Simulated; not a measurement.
Solid ammonia, treated with PBEsol (plane waves, PAW).

Numerical settings: plane-wave cutoff 520 eV, 8×8×8 k mesh, Fermi–Dirac smearing 0.01 eV, scalar-relativistic PAW data made under PBE.

Computed at the level's own relaxed cell.

```xyz
16
Lattice="4.9664 0.0000 0.0000 0.0000 4.9664 0.0000 0.0000 0.0000 4.9664" Properties=species:S:1:pos:R:3 pbc="T T T"
H      3.6131     2.9409     0.6963
H      1.1299     4.5088     4.2702
H      3.1795     3.8366     2.0256
H      0.4576     1.7870     1.3533
H      0.6963     3.6131     2.9409
H      4.2702     1.1299     4.5088
H      1.7870     1.3533     0.4576
H      2.0256     3.1795     3.8366
H      2.9409     0.6963     3.6131
H      4.5088     4.2702     1.1299
H      1.3533     0.4576     1.7870
H      3.8366     2.0256     3.1795
N      3.9877     3.4620     1.5044
N      1.5044     3.9877     3.4620
N      0.9788     0.9788     0.9788
N      3.4620     1.5044     3.9877
```

List the 29 lowest band energies at Γ above −25 eV (eV, relative to the valence band maximum), grouping those that round alike.

At Γ: -15.64, -14.72 (×3), -5.98 (×3), -4.89 (×2), -4.63 (×3), -0.61 (×3), 0.00, 4.38, 7.45 (×3), 8.99 (×3), 11.27 (×3), 11.93 (×3).

Note: the cell comes from a level without a dispersion term, which matters for the spacing of layers, chains or molecules.

The program is a code for electronic structure.
